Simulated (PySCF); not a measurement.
A side-by-side comparison of computed properties.

First species: C2H4P2.
InChI=1S/C2H4P2/c1-2-4-3/h2-3H,1H2

Second species: C₅H₇N.
Cartesian coordinates in Å at the GFN2-xTB level; atoms count from 1:
```xyz
13
C5H7N angstrom
C      2.5063    0.0792   -0.1519
C      1.2990   -0.3991   -0.4220
C      0.0668    0.1774    0.1296
N      0.1611    1.1833    0.9003
C     -1.1841   -0.4911   -0.2820
C     -2.4001   -0.1275    0.1043
H      3.3999   -0.3561   -0.5654
H      2.6167    0.9292    0.4988
H      1.1739   -1.2537   -1.0741
H     -0.7248    1.5384    1.2510
H     -1.0655   -1.3364   -0.9477
H     -3.2818   -0.6503   -0.2254
H     -2.5719    0.7071    0.7668
```

Levels: B3LYP/def2-SVPD for dipole moment, HOMO energy, LUMO energy, HOMO–LUMO gap, static isotropic polarisability and electronic spatial extent ⟨r²⟩ about the centre of nuclear charge; TDDFT B3LYP/def2-SVPD for lowest singlet excitation; TDA B3LYP/def2-SVPD for lowest triplet excitation (Tamm–Dancoff); GFN2-xTB for rotational constant A and rotational constant C. Geometries: GFN2-xTB. Each species is one conformer at its optimised geometry, gas phase, non-relativistic unless stated; the electronic structure was computed with PySCF and density fitting.

Dipoles, sizes and rotational constants follow the conformer. The torsions of the flexible species, by atom-mapped SMILES:
- `[H]/[P:4]=[P:3]\[CH:2]=[CH2:1]`: C1–C2–P3–P4 180°
- `[CH2:1]=[CH:2][C:3](=[NH:4])[CH:5]=[CH2:6]`: C1–C2–C3–N4 0°, C2–C3–C5–C6 180°

Values for the first species:

```
Dipole moment                                                     : 2.06 D
HOMO energy                                                       : -6.89 eV
LUMO energy                                                       : -2.90 eV
HOMO–LUMO gap                                                     : 3.99 eV
Lowest singlet excitation                                         : 3.51 eV
Lowest triplet excitation (Tamm–Dancoff)                          : 2.01 eV
Static isotropic polarisability                                   : 82.7 au
Electronic spatial extent ⟨r²⟩ about the centre of nuclear charge : 572 bohr²
Rotational constant A                                             : 16.625 GHz
Rotational constant C                                             : 2.048 GHz
```

Question: Estimate the same properties for the second species, and the change in each.

Answer: 
| property | first | second | second less first |
| --- | --- | --- | --- |
| dipole moment | 2.06 D | 1.99 D | -0.07 D |
| HOMO energy | -6.89 eV | -7.08 eV | -0.19 eV |
| LUMO energy | -2.90 eV | -2.22 eV | +0.68 eV |
| HOMO–LUMO gap | 3.99 eV | 4.86 eV | +0.87 eV |
| lowest singlet excitation | 3.51 eV | 3.79 eV | +0.28 eV |
| lowest triplet excitation (Tamm–Dancoff) | 2.01 eV | 2.80 eV | +0.79 eV |
| static isotropic polarisability | 82.7 au | 70.6 au | -12.1 au |
| electronic spatial extent ⟨r²⟩ about the centre of nuclear charge | 572 bohr² | 658 bohr² | +86 bohr² |
| rotational constant A | 16.625 GHz | 9.953 GHz | -6.672 GHz |
| rotational constant C | 2.048 GHz | 1.854 GHz | -0.194 GHz |

On the first: The polarisability is 12.25 Å³ as a volume (1 au = 0.148185 Å³), or 1.80 au for each of the 46 electrons. The principal polarisabilities are 51.7, 68.8 and 127.5 au; their mean is the isotropic value.

On the second: No computed singlet falls in the visible range (750 to 380 nm, 1.65 to 3.26 eV); S1 lies 0.53 eV above its blue end. The principal polarisabilities are 43.2, 67.3 and 101.4 au; their mean is the isotropic value.

Of two timed runs behind this (TDDFT B3LYP/def2-SVPD; inputs of 8 to 13 atoms), the shorter needed 7.8 s of wall time and the longer 16 s, on one thread of Intel Xeon Platinum 8488C (where recorded). Some hosts were shared with other jobs.
